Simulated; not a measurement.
Consider the homolysis of the C–O bond: `CCOCN` → `[CH2]N`• + `CC[O]`•.

Program: an electronic-structure code. Geometries: PBE0-D4/def2-TZVP. ΔE: electronic, gas phase. CCSD(T)/CBS adds triple-zeta CCSD(T) − MP2 to the extrapolated MP2 energy (def2 sets, frozen cores). Functionals use def2-TZVPP. B3LYP here is the variant with VWN-RPA as its local correlation; programs differ in this. Open shells (•) are unrestricted, without spin–orbit coupling. Each species was taken in one conformer, which may not be the lowest.

`CCOCN`:

Z-matrix (Å, degrees):
```
C
C 1 1.507
H 1 1.092 2 110.6
H 1 1.092 2 110.5 3 -120.1
H 1 1.092 2 110.6 3 119.9
O 2 1.406 1 109.0 3 -60.0
H 2 1.102 1 110.4 3 179.0
H 2 1.102 1 110.4 3 61.0
C 6 1.416 2 112.6 1 180.0
N 9 1.419 6 112.1 2 180.0
H 9 1.099 6 109.2 2 58.9
H 9 1.099 6 109.2 2 -58.9
H 10 1.012 9 110.9 6 59.9
H 10 1.012 9 110.8 6 -59.9
```

`[CH2]N`•:

Cartesian coordinates in Å:
```
C 0.300 0.374 0.476
N -0.272 -0.360 -0.551
H 0.010 1.414 0.553
H 1.298 0.090 0.782
H -0.092 -1.351 -0.528
H -1.245 -0.167 -0.732
```

`CC[O]`•:

Cartesian coordinates in Å:
```
C -0.790 0.008 -0.028
C 0.724 0.015 0.036
O 1.343 -1.093 -0.441
H -1.200 0.937 0.375
H -1.192 -0.826 0.551
H -1.127 -0.100 -1.060
H 1.089 0.175 1.070
H 1.152 0.884 -0.503
```

What is ΔE at CCSD(T)/CBS? (Estimate.)

Computed: +380.7 kJ/mol.

What do these levels give: PBE-D4, B3LYP-D4, ωB97M-V, B2PLYP, PBE0, MP2/def2-TZVPP, SCS-MP2/def2-TZVPP, CCSD/def2-TZVPP, HF/def2-QZVPP, MP2/def2-QZVPP, HF/CBS(def2), CCSD/CBS(def2)? (Estimate.)

The calculation gave: PBE-D4 351.3, B3LYP-D4 340.1, ωB97M-V 365.9, B2PLYP 353.6, PBE0 345.0, MP2/def2-TZVPP 410.8, SCS-MP2/def2-TZVPP 397.9, CCSD/def2-TZVPP 359.2, HF/def2-QZVPP 227.5, MP2/def2-QZVPP 416.1, HF/CBS(def2) 227.5, CCSD/CBS(def2) 368.7 kJ/mol.

Largest T1 diagnostic among the species: 0.018.

The D4 term adds +11.8 kJ/mol with B3LYP and +6.7 kJ/mol with PBE0; it sums over pairs of atoms, weighted by their polarisabilities, and B3LYP, whose exchange is more repulsive, gets the larger term. In def2-TZVPP, CCSD(T) changes the Hartree–Fock value by +143.0 kJ/mol (the triples alone add +12.0 kJ/mol) and MP2 changes it by +182.7 kJ/mol; breaking electron pairs costs correlation energy, which Hartree–Fock lacks.

Wall times of runs on species here (6 to 14 atoms): PBE-D4/def2-TZVPP single point (3 runs), 2.7 to 6 s each; B3LYP-D4/def2-TZVPP single point (3 runs), 2.3 to 13 s each; wB97M-V/def2-TZVPP single point (3 runs), 7.5 to 32 s each; PBE0-D4/def2-TZVP relaxation (3 runs), 11 to 41 s each; MP2/def2-QZVPP single point (3 runs), 9.5 to 39 s each; CCSD(T)/def2-TZVPP single point (3 runs), 11 s to 5 min each. They ran on 2 to 4 threads of Arm Neoverse V1 (where recorded). Some hosts were shared, and the program was a development build.
